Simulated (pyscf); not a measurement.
## Insertion: F–CH(F)–Cl + difluorocarbene (F–C:–F) [singlet] → F–CH(F)–C(F)(F)–Cl

Gas phase, singlet surface, charge 0. Bonds broken: C2–H5. Bonds formed: C2–C7, H5–C7. PySCF, gas phase, ωB97X-D3(BJ)/def2-SVP geometries.

Transition state (Å):

```xyz
8

F      0.0699     1.4322     0.0503
C      0.0985     0.1749    -0.3820
F      1.2818    -0.3614    -0.0974
Cl    -0.2214     0.1029    -2.1148
H     -1.1181    -0.7098     0.0248
F     -0.2143    -1.4331     1.7766
C     -1.1804    -0.7924     1.1712
F     -1.4688     0.2987     1.8314
```

One imaginary mode, 1338i cm⁻¹; descent along it reached the two sides named.

```tsv
bond	change	reactant side (Å)	saddle	product side
C2–H5	breaks	1.096	1.558	2.210
C2–C7	forms	3.2	2.232	1.568
H5–C7	forms	2.9	1.151	1.102
```

Electronic energies relative to the separated reactants (kcal/mol):

```csv
level,barrier,reaction energy,reverse barrier
ωB97X-D3(BJ)/def2-TZVP,39.4,-56.9,96.3
PBE/def2-TZVP,22.9,-55.6,78.5
r²SCAN/def2-TZVP,24.6,-59.8,84.4
B3LYP-D3(BJ)/def2-TZVP,31.7,-55.3,86.9
PBE0-D3(BJ)/def2-TZVP,29.7,-60.5,90.3
M06-2X/def2-TZVP,37.7,-58.7,96.4
ωB97M-D3(BJ)/def2-TZVP,39.5,-54.1,93.6
HF/def2-TZVP,66.6,-48.3,114.9
```

With ωB97M-D3(BJ)/def2-TZVP energies and thermal terms (ideal gas, 1 atm, RRHO with modes under 100 cm⁻¹ raised to 100, one conformer, R ln 2 for rigid chiral ones), in kcal/mol:

```csv
T (K),ΔH‡,ΔG‡,ΔH,ΔG
298,39.0,50.8,-51.4,-38.5
600,39.7,62.5,-50.8,-25.7
900,40.4,73.8,-49.9,-13.3
1200,41.1,84.8,-48.8,-1.3
```

F–CH(F)–C(F)(F)–Cl lies 5.0 kcal/mol over its isomer F–CH(Cl)–C(F)(F)–F, and others may lie lower still (electronic energy, ωB97M-D3(BJ)). This is the saddle that the search found; another between the same sides may lie lower. One closed-shell reference is unstable to symmetry breaking; treat the single-reference values with care.
